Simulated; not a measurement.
Basis-set extrapolation for `NCSP` (PBE0-D4/def2-TZVP geometry, frozen core). Multiplicity 1, RHF reference.

```
                      def2-TZVPP   def2-QZVPP
                 HF  -834.138876  -834.164855
    MP2 correlation    -0.724599    -0.779928
CCSD(T) correlation    -0.809181      not run
```

Energies in hartree. Use E(X) = E(∞) + A·exp(−7.88·√X) for Hartree–Fock and E(X) = E(∞) + B·X^(−2.97) for correlation, with X = 3 and 4, and add CCSD(T) minus MP2 of the smaller set to the MP2 limit.

Q: What is the CCSD(T) energy at the basis-set limit?

A: HF limit: -834.164855 + (-0.025979) × 0.13774 = -834.16843. MP2 limit: -0.779928 + (-0.055329) × 0.74074 = -0.82091. Higher-order term: -0.809181 − (-0.724599) = -0.08458. Total: -835.07392 hartree, 79.0 kcal/mol below CCSD(T)/def2-TZVPP.

Wall times of runs on this molecule (10 atoms): PBE0-D4/def2-TZVPP single point, 4.5 s; PBE0-D4/def2-TZVP vibrational analysis, 3.3 min. They ran on 2 threads of Arm Neoverse V1. The hosts were shared, so the times are rough. The program was a development build.
